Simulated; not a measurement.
The input, for the program:

```yaml
crystal:
  periodic: [false, false, false]
  atoms:
    - {symbol: B, position_ang: [-0.025855, -0.961739, 0.839238]}
    - {symbol: C, position_ang: [-0.026688, 0.419354, 1.049331]}
    - {symbol: S, position_ang: [0.021276, 0.123857, -0.723689]}
    - {symbol: H, position_ang: [-0.081501, 1.378222, 1.516833]}
basis:
  gaussian: {orbitals: cc-pVDZ, fitting: {mean_field: def2-universal-jkfit}}
magnetization: {spin_polarized: false, initial_magnetization: 2}
hamiltonian: {xc: hf}
output: {orbitals: {seedname: orbitals}}
```

```sh
$ dft run in.yaml --threads 1 --pin off --events-out ev --progress --plain --max-ram 2393MiB
```

Output:

```
296 factors; integrals over basis functions are off by at most 2.1e-1 eV
mean field evaluation 1: about -12530.7359 eV, gradient 1.5e1 eV
mean field evaluation 2: about -12531.8482 eV, gradient 7.2e0 eV
mean field evaluation 4: about -12532.1623 eV, gradient 8.2e-1 eV
mean field evaluation 8: about -12532.1680 eV, gradient 2.1e-5 eV
mean field -12532.16797867 eV, -460.5486786074 hartree, gradient 2.1e-5 eV, S^2 2.000000; 0 other end points of the search recorded, 0 dependent functions left out
reference -12532.16797867 eV, -460.5486786074 hartree; 15, 13 occupied and 36, 38 virtual orbitals, 296 factors
Total energy: -12532.16797867 eV, -460.5486786074 hartree
```

Ran on 1 thread of AMD EPYC 7B13, shared host: 0.33 s wall, 0.09 GiB peak host memory.
